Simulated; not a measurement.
Born–Oppenheimer molecular dynamics of CH5B (7 atoms, charge 0, multiplicity 1). It starts at the highest image of a converged band. Of that band: Neighbouring images differ by up to 2.2 eV, so the band resolves the path poorly. A vibrational analysis at the climbing image gives one clearly imaginary mode, 981i cm⁻¹: a first-order saddle point.

Level of theory: RKS B3LYP-D4/def2-SVP.

```yaml
ensemble: NVE (velocity Verlet)
time_step: 0.5 fs
steps_asked: 200
starting_velocities_drawn_for: 300 K
seed: 7664
```

Frames 1 fs apart, positions in Å.

Velocities at 65 fs (Å/ps):

```
B -18.30 -0.64 1.09
H 28.08 -21.72 7.92
C 11.07 2.32 -0.72
H 17.44 -3.80 15.41
H 23.56 0.68 -17.74
H 16.47 -1.69 -11.58
H -21.17 5.65 2.86
```

```xyz
7
Properties=species:S:1:pos:R:3 time_fs=65 energy_less_start_eV=-0.264 T=710
B -1.188 0.040 0.535
H 1.739 0.308 1.024
C 2.319 0.048 0.096
H 2.176 -1.011 -0.113
H 1.976 0.653 -0.781
H 3.377 0.192 0.294
H -1.047 -0.373 -0.729
7
Properties=species:S:1:pos:R:3 time_fs=66 energy_less_start_eV=-0.271 T=721
B -1.206 0.039 0.535
H 1.768 0.286 1.029
C 2.330 0.051 0.095
H 2.193 -1.016 -0.098
H 2.001 0.653 -0.796
H 3.396 0.192 0.282
H -1.068 -0.366 -0.720
7
Properties=species:S:1:pos:R:3 time_fs=67 energy_less_start_eV=-0.286 T=743
B -1.225 0.038 0.535
H 1.799 0.266 1.029
C 2.340 0.053 0.094
H 2.208 -1.024 -0.086
H 2.027 0.648 -0.803
H 3.417 0.194 0.271
H -1.091 -0.354 -0.700
7
Properties=species:S:1:pos:R:3 time_fs=68 energy_less_start_eV=-0.288 T=747
B -1.242 0.037 0.534
H 1.829 0.250 1.027
C 2.351 0.056 0.093
H 2.222 -1.032 -0.076
H 2.053 0.641 -0.803
H 3.438 0.198 0.260
H -1.115 -0.341 -0.672
7
Properties=species:S:1:pos:R:3 time_fs=69 energy_less_start_eV=-0.266 T=713
B -1.260 0.035 0.532
H 1.855 0.240 1.026
C 2.362 0.058 0.092
H 2.236 -1.037 -0.069
H 2.077 0.632 -0.798
H 3.456 0.203 0.248
H -1.139 -0.326 -0.640
7
Properties=species:S:1:pos:R:3 time_fs=70 energy_less_start_eV=-0.227 T=653
B -1.278 0.034 0.531
H 1.875 0.237 1.029
C 2.374 0.058 0.091
H 2.249 -1.039 -0.066
H 2.098 0.624 -0.790
H 3.471 0.209 0.237
H -1.163 -0.311 -0.611
7
Properties=species:S:1:pos:R:3 time_fs=71 energy_less_start_eV=-0.196 T=606
B -1.296 0.033 0.530
H 1.890 0.242 1.036
C 2.388 0.058 0.089
H 2.263 -1.037 -0.066
H 2.112 0.619 -0.784
H 3.481 0.215 0.226
H -1.185 -0.300 -0.592
7
Properties=species:S:1:pos:R:3 time_fs=72 energy_less_start_eV=-0.203 T=616
B -1.314 0.032 0.531
H 1.901 0.254 1.044
C 2.403 0.056 0.088
H 2.277 -1.032 -0.069
H 2.120 0.619 -0.782
H 3.488 0.222 0.217
H -1.206 -0.292 -0.587
7
Properties=species:S:1:pos:R:3 time_fs=73 energy_less_start_eV=-0.245 T=680
B -1.333 0.031 0.534
H 1.910 0.271 1.050
C 2.418 0.053 0.088
H 2.290 -1.024 -0.075
H 2.120 0.623 -0.784
H 3.494 0.228 0.209
H -1.225 -0.290 -0.598
7
Properties=species:S:1:pos:R:3 time_fs=74 energy_less_start_eV=-0.291 T=751
B -1.351 0.031 0.537
H 1.918 0.292 1.052
C 2.434 0.050 0.088
H 2.303 -1.018 -0.084
H 2.114 0.631 -0.787
H 3.501 0.234 0.202
H -1.243 -0.291 -0.623
7
Properties=species:S:1:pos:R:3 time_fs=75 energy_less_start_eV=-0.313 T=785
B -1.369 0.032 0.542
H 1.928 0.315 1.046
C 2.450 0.046 0.089
H 2.315 -1.015 -0.095
H 2.105 0.639 -0.789
H 3.513 0.241 0.198
H -1.260 -0.295 -0.656
7
Properties=species:S:1:pos:R:3 time_fs=76 energy_less_start_eV=-0.308 T=777
B -1.387 0.032 0.546
H 1.939 0.338 1.033
C 2.466 0.043 0.090
H 2.325 -1.017 -0.108
H 2.094 0.644 -0.786
H 3.529 0.249 0.195
H -1.277 -0.298 -0.688
```

Of the whole run (100 fs, mean temperature of the second half 698 K): The conserved energy stayed within 0.25 meV per atom of its start (net change 0.18 meV per atom), so the integration is sound. The kinetic energy rose, since the run started high on the potential surface and went downhill. It ends in pieces (BH + CH4), so much of that is their flight and rotation, not heat. A run of 0.1 ps of so small a system gives no equilibrium averages. The orbitals stay closed-shell, which can raise the energy where a bond breaks towards radicals; this wasn't checked here.

The run took 2.7 min on 1 thread of Arm Neoverse V2 (shared host), peak memory 0.093 GiB.
